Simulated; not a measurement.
Program: an electronic-structure code. Geometries: PBE0-D4/def2-TZVP. ΔE: electronic, gas phase. CCSD(T)/CBS adds triple-zeta CCSD(T) − MP2 to the extrapolated MP2 energy (def2 sets, frozen cores). This one scheme is used for every species. DFT in def2-TZVPP. B3LYP here is the variant with VWN-RPA as its local correlation; programs differ in this. One conformer a species, not always the lowest.

Consider the substitution at a C–O bond: `OCS` + `CCN` → `CCNCS` + H₂O.

```
             level  ΔE (eV)
             B3LYP    -0.20
SCS-MP2/def2-TZVPP    -0.34
CCSD(T)/def2-TZVPP    -0.34
      HF/CBS(def2)    -0.18
```

(1) What does CCSD(T)/CBS give? (An estimate is asked.)

Largest T1 diagnostic among the species: 0.011.

## Answers

(1) The program gave: -0.37 eV. The listed levels differ from it by 0.17, 0.03, 0.03, 0.19 eV.

The D4 term adds −0.09 eV with B3LYP and −0.05 eV with PBE0; it sums over pairs of atoms, weighted by their polarisabilities, and B3LYP, whose exchange is more repulsive, gets the larger term. In def2-TZVPP, CCSD(T) changes the Hartree–Fock value by −0.16 eV (the triples alone add −0.02 eV) and MP2 changes it by −0.22 eV.

CCSD(T)/CBS has its own doubt, a few kJ/mol and more with outer-core shells, so smaller differences from it don't rank the levels.

Wall-clock times of runs on species here (3 to 14 atoms): PBE0-D4/def2-TZVPP single point (4 runs), 0.2 to 4 s each on 2 to 4 threads; PBE0-D4/def2-TZVP vibrational analysis (3 runs), 0.8 to 47 s each on 2 threads. They ran on Arm Neoverse V1 or Intel Xeon Platinum 8488C (where recorded). Some hosts were shared, so the times are rough. The program was a development build.
